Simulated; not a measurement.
CsCl (CsCl type, Pm-3m), PBEsol (plane waves, PAW), all energies at zero smearing, with the estimated change up to a 700 eV cutoff added, with one set of potentials and settings (totals compare only within such a set). Cell of 2 atoms (1 Cs, 1 Cl): -6650.654 eV.

```csv
element,reference phase,E (eV/atom)
Cs,"P6_3/mmc, 2 atoms in the cell",-5585.9286
Cl,"Cmce, 4 atoms in the cell",-1060.8120
```

Formation energy per atom, worked out: (-6650.654 − 1×(-5585.9286) − 1×(-1060.8120))/2 = -1.957 eV/atom (-189 kJ per mol of atoms), at 0 K, without zero-point energy or fitted corrections.

Measured, for comparison: ΔH_f (eV/atom) -2.29 [room temperature; 298 K; as given in McBride, Gordon, Reno, NASA TM-4513 (1993)] against -1.96. The calculation is for a static lattice.

The cell was relaxed with PBEsol under the symmetry of its start. The references are the lowest solids computed at this level, not always the standard phases (solids in place of the gases). Scalar-relativistic: spin–orbit coupling is off unless named, which matters more the heavier the elements.

Potentials: the earlier of the program's two PAW sets. The files were generated under PBE; for other functionals the program regenerates the frozen cores, and for LDA and PBEsol the local potential too.
